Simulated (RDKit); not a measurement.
Input for RDKit: UFF on SiH4 (SMILES [SiH4]).

```python
from rdkit import Chem
from rdkit.Chem import AllChem, rdDetermineBonds

blocks = [
'''5

Si   -0.00624670    0.15045999    0.19760348
H    -0.82315555    1.07555603    1.01331539
H     1.37651391    0.65870729    0.08434713
H    -0.60913515   -0.00417720   -1.14389018
H     0.01719270   -1.17477879    0.86582093
''',
]
mol = None
for b in blocks:
    f = Chem.MolFromXYZBlock(b)
    rdDetermineBonds.DetermineBonds(f, charge=0)
    mol = f if mol is None else Chem.CombineMols(mol, f)
Chem.SanitizeMol(mol)
print(Chem.MolToSmiles(Chem.RemoveHs(mol)))
ff = AllChem.UFFGetMoleculeForceField(mol, vdwThresh=100.0, ignoreInterfragInteractions=False)
e = ff.CalcEnergy()
print(f'UFF energy {e:.6f} kcal/mol')
```

Program output:

```
[SiH4]
UFF energy 0.081083 kcal/mol
```

The run finished.

Cost: very roughly 0.03 core-seconds.
